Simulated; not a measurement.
**Nudged elastic band run: BFH3N**

input.yaml

```yaml
crystal:
  periodic: [false, false, false]
  atoms:
    - { symbol: B, position_ang: [0.14597, 0.021251, 0.040421] }
    - { symbol: F, position_ang: [0.226121, -0.452948, 1.287941] }
    - { symbol: H, position_ang: [1.141134, 0.462666, -0.485925] }
    - { symbol: "N", position_ang: [-1.077299, -0.003618, -0.623218] }
    - { symbol: H, position_ang: [-1.921554, -0.368858, -0.200436] }
    - { symbol: H, position_ang: [-1.192471, 0.341508, -1.565084] }
basis:
  gaussian: { orbitals: def2-SVP }
hamiltonian:
  xc: pbe0
  dispersion: d4
neb:
  order_check: false
  images: 7
  f_tol: 0.2
  max_iterations: 60
  final_atoms:
    - { symbol: B, position_ang: [-0.39062973, 0.00734712, -0.23887088] }
    - { symbol: F, position_ang: [2.00089612, -0.08124789, 1.39669738] }
    - { symbol: H, position_ang: [1.22571683, -0.04616852, 0.85299726] }
    - { symbol: "N", position_ang: [-1.53287357, 0.03377167, -0.98631155] }
    - { symbol: H, position_ang: [-2.42245755, -0.31345101, -0.63582213] }
    - { symbol: H, position_ang: [-1.5587511, 0.39974963, -1.93499108] }
  initial_path:
    images:
      - { positions_ang: [[0.14597, 0.021251, 0.040421], [0.226121, -0.452948, 1.287941], [1.141134, 0.462666, -0.485925], [-1.077299, -0.003618, -0.623218], [-1.921554, -0.368858, -0.200436], [-1.192471, 0.341508, -1.565084]] }
      - { positions_ang: [[0.10937599, 0.01643008, 0.0304894], [0.38946679, -0.31385389, 1.27493942], [1.20195563, 0.32461957, -0.34502279], [-1.14334535, -0.00369973, -0.66151224], [-1.95808086, -0.46397639, -0.29397539], [-1.2774712, 0.44048136, -1.55121939]] }
      - { positions_ang: [[0.07278198, 0.01160915, 0.02055779], [0.55281259, -0.17475977, 1.26193783], [1.26277726, 0.18657314, -0.20412057], [-1.2093917, -0.00378146, -0.69980648], [-1.99460772, -0.55909477, -0.38751479], [-1.36247141, 0.53945471, -1.53735479]] }
      - { positions_ang: [[0.03618798, 0.00678823, 0.01062619], [0.71615838, -0.03566566, 1.24893625], [1.32359888, 0.04852671, -0.06321836], [-1.27543805, -0.00386318, -0.73810072], [-2.03113458, -0.65421316, -0.48105418], [-1.44747161, 0.63842807, -1.52349018]] }
      - { positions_ang: [[-0.00040603, 0.00196731, 0.00069458], [0.87950417, 0.10342845, 1.23593467], [1.38442051, -0.08951972, 0.07768386], [-1.3414844, -0.00394491, -0.77639495], [-2.06766144, -0.74933155, -0.57459357], [-1.53247181, 0.73740142, -1.50962558]] }
      - { positions_ang: [[-0.09796196, 0.00331226, -0.05919678], [1.15985216, 0.05725936, 1.27612535], [1.34474459, -0.07868192, 0.27151221], [-1.38933169, 0.00548423, -0.8288741], [-2.15636047, -0.64036141, -0.58990071], [-1.53904163, 0.65298848, -1.61596695]] }
      - { positions_ang: [[-0.19551788, 0.00465722, -0.11908815], [1.44020015, 0.01109028, 1.31631603], [1.30506867, -0.06784412, 0.46534056], [-1.43717898, 0.01491338, -0.88135325], [-2.24505949, -0.53139128, -0.60520785], [-1.54561145, 0.56857553, -1.72230833]] }
      - { positions_ang: [[-0.29307381, 0.00600217, -0.17897951], [1.72054813, -0.03507881, 1.3565067], [1.26539275, -0.05700632, 0.65916891], [-1.48502628, 0.02434253, -0.9338324], [-2.33375852, -0.42242115, -0.62051499], [-1.55218128, 0.48416258, -1.8286497]] }
      - { positions_ang: [[-0.39062973, 0.00734712, -0.23887088], [2.00089612, -0.08124789, 1.39669738], [1.22571683, -0.04616852, 0.85299726], [-1.53287357, 0.03377167, -0.98631155], [-2.42245755, -0.31345101, -0.63582213], [-1.5587511, 0.39974963, -1.93499108]] }
```

Launched with:

```bash
$ dft run input.yaml --threads 1 --pin off --max-ram 2048MiB --backend cpu --events-out ev --progress --plain --runs-dir out
```

Output, in part (warnings, iteration lines, the closing report on the highest movable image, with atoms numbered from 0):

```
NEB end point (image 0): max|allowed force component| = 1.097e-2 eV/Å (the criterion of neb.relax_end_points is 4.000e-2)
NEB end point (image 8): max|allowed force component| = 1.711e-2 eV/Å (the criterion of neb.relax_end_points is 4.000e-2)
NEB iter   1: max|band force component| = 7.979e0 eV/Å  barrier→ = 6.9414 eV  barrier← = 2.3618 eV  Δτ_max = 0.1993 Å  (203 SCF iters)
NEB iter   2: max|band force component| = 3.194e0 eV/Å  barrier→ = 5.6736 eV  barrier← = 1.0940 eV  Δτ_max = 0.1943 Å  (200 SCF iters)
NEB iter   3: max|band force component| = 2.347e0 eV/Å  barrier→ = 5.0786 eV  barrier← = 0.4990 eV  Δτ_max = 0.1976 Å  (185 SCF iters)
NEB iter   4: max|band force component| = 4.017e0 eV/Å  barrier→ = 5.1368 eV  barrier← = 0.5572 eV  Δτ_max = 0.1014 Å  (203 SCF iters)
NEB iter   5: max|band force component| = 2.440e0 eV/Å  barrier→ = 5.1380 eV  barrier← = 0.5584 eV  Δτ_max = 0.0914 Å  (185 SCF iters)
NEB iter   6: max|band force component| = 1.373e0 eV/Å  barrier→ = 4.9595 eV  barrier← = 0.3799 eV  Δτ_max = 0.1008 Å  (186 SCF iters)
NEB iter   7: max|band force component| = 4.947e0 eV/Å  barrier→ = 5.1078 eV  barrier← = 0.5282 eV  Δτ_max = 0.0502 Å  (184 SCF iters)
NEB iter   8: max|band force component| = 2.804e0 eV/Å  barrier→ = 4.8367 eV  barrier← = 0.2571 eV  Δτ_max = 0.1017 Å  (181 SCF iters)
NEB iter   9: max|band force component| = 1.883e0 eV/Å  barrier→ = 4.7918 eV  barrier← = 0.2122 eV  Δτ_max = 0.1002 Å  (185 SCF iters)
NEB iter  10: max|band force component| = 6.240e-1 eV/Å  barrier→ = 4.7399 eV  barrier← = 0.1603 eV  Δτ_max = 0.1864 Å  (184 SCF iters)
NEB iter  11: max|band force component| = 6.639e-1 eV/Å  barrier→ = 4.7457 eV  barrier← = 0.1661 eV  Δτ_max = 0.0852 Å  (177 SCF iters)
NEB iter  12: max|band force component| = 3.207e-1 eV/Å  barrier→ = 4.7263 eV  barrier← = 0.1467 eV  CI = image 3  Δτ_max = 0.1638 Å  (176 SCF iters)
NEB iter  13: max|band force component| = 1.229e0 eV/Å  barrier→ = 4.7571 eV  barrier← = 0.1775 eV  CI = image 6  Δτ_max = 0.0856 Å  (183 SCF iters)
NEB iter  14: max|band force component| = 1.100e0 eV/Å  barrier→ = 4.7352 eV  barrier← = 0.1557 eV  CI = image 3  Δτ_max = 0.1846 Å  (178 SCF iters)
NEB iter  15: max|band force component| = 1.133e0 eV/Å  barrier→ = 4.7332 eV  barrier← = 0.1536 eV  CI = image 3  Δτ_max = 0.0894 Å  (179 SCF iters)
NEB iter  16: max|band force component| = 2.720e-1 eV/Å  barrier→ = 4.7328 eV  barrier← = 0.1532 eV  CI = image 3  Δτ_max = 0.0523 Å  (164 SCF iters)
NEB iter  17: max|band force component| = 1.092e-1 eV/Å  barrier→ = 4.7324 eV  barrier← = 0.1528 eV  CI = image 3  Δτ_max = 0.0000 Å  (323 SCF iters)
Total energy: -4921.00776555 eV, -180.8436998052 hartree
Atom 0 at     0.161461     0.328433    -0.616188 Å, force    -0.001485     0.004379    -0.034690 eV/Å
Atom 1 at     0.560656    -0.386925     1.185593 Å, force     0.021972     0.013831    -0.017718 eV/Å
Atom 2 at     1.142278     0.112931     0.421810 Å, force    -0.017838    -0.010096     0.025950 eV/Å
Atom 3 at    -1.164587     0.056654    -0.803345 Å, force    -0.023645    -0.023786     0.046495 eV/Å
Atom 4 at    -1.711013    -0.411358    -0.085530 Å, force    -0.006344     0.000680    -0.012313 eV/Å
Atom 5 at    -1.666894     0.300266    -1.648643 Å, force     0.027340     0.014993    -0.007724 eV/Å
Dipole moment:    -0.678361    -0.035965    -0.322026 e Å
```

The forces met the threshold. The threshold of 0.2 eV/Å is loose, so the images may lie well off the minimum-energy path. Neighbouring images differ by up to 2.5 eV, so the band resolves the path poorly. Another band between the same ends (7 images) ends at a top of the same energy, where a vibrational analysis finds 1 clearly imaginary mode. The orbitals stay closed-shell, which can raise the energy where a bond breaks towards radicals; this wasn't checked here.

Final band (atoms are numbered from 1 in the order of the input):

```csv
image,path coordinate (Å),energy (kJ/mol),B1–F2 (Å),B1–H3 (Å),F2–H3 (Å)
0,0.00,0.0,1.34,1.21,2.20
1,0.53,44.4,1.35,1.19,1.97
2,1.05,289.6,1.56,1.20,1.50
3,1.58,456.6,1.98,1.44,1.08
4,2.06,445.7,2.44,1.79,0.96
5,2.54,444.3,2.62,1.85,0.96
6,3.02,443.8,2.76,1.89,0.95
7,3.50,442.7,2.85,1.93,0.95
8,3.98,441.9,2.90,1.95,0.95
```

The run took 2.4 min on 1 thread of Arm Neoverse V1, with other jobs on the host, peak memory 0.11 GiB.
